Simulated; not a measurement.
The molecule BH, multiplicity 3 (not the ground state: that is measured with 2S+1 = 1).

Constants: fifth-degree fit in 1/R to seven points, most abundant isotopes. Runs in def2 and cc sets follow the lowest solution found near the PBE0 minimum.

Frozen-core correlation.

Codes used: the program with Gaussian orbitals. Each number belongs to the level named beside it.

### Question
What bond length and harmonic frequency does PBE0/def2-TZVPP give?

### Answer
r_e = 1.194 Å, ω_e = 2633 cm⁻¹.

### Question
What bond length and harmonic frequency does wB97X-V/def2-TZVPP give?

### Answer
r_e = 1.196 Å, ω_e = 2623 cm⁻¹.

### Question
What bond length and harmonic frequency does CCSD(T)/def2-TZVPP give?

### Answer
r_e = 1.193 Å, ω_e = 2621 cm⁻¹.
